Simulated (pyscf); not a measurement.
As≡As (SMILES [As]#[As]) + H₂ (SMILES [H][H]) → HAs=AsH (SMILES [AsH]=[AsH]), an addition across a multiple bond or ene-type step (singlet surface; H–H broken, As–H, As–H formed). Optimised with ωB97X-D3(BJ)/def2-SVP in PySCF. Energies in eV from the separated reactants.

AM1 to PM7: differences of heats of formation from MOPAC, which are fitted to 298 K values and so differ in kind from electronic energies by zero-point and thermal terms. 

Problem. Quick PM3 single points give ΔE‡ = 0.78 eV and ΔE = +0.21 eV. What does ωB97M-D3(BJ)/def2-TZVP give, and how far is the quick result from it?

Solution. ωB97M-D3(BJ)/def2-TZVP gives ΔE‡ = 2.27 eV and ΔE = -0.35 eV. PM3 lies 1.49 eV under it in the barrier and 0.56 eV over it in the reaction energy, so on this step it does not hold to within 0.13 eV. ωB97M-D3(BJ)/def2-TZVP has limits of its own. On the product side the descent ends in the cis isomer, a step of its own away from the trans isomer that ΔE is for, 0.12 eV over the lowest minimum found and 2.60 eV under the saddle at ωB97X-D3(BJ)/def2-TZVP. At the saddle there is also a short As–H contact that neither side keeps. One saddle was located; it need not be the lowest between these sides. In the def2 sets elements up to Kr have no core potential.
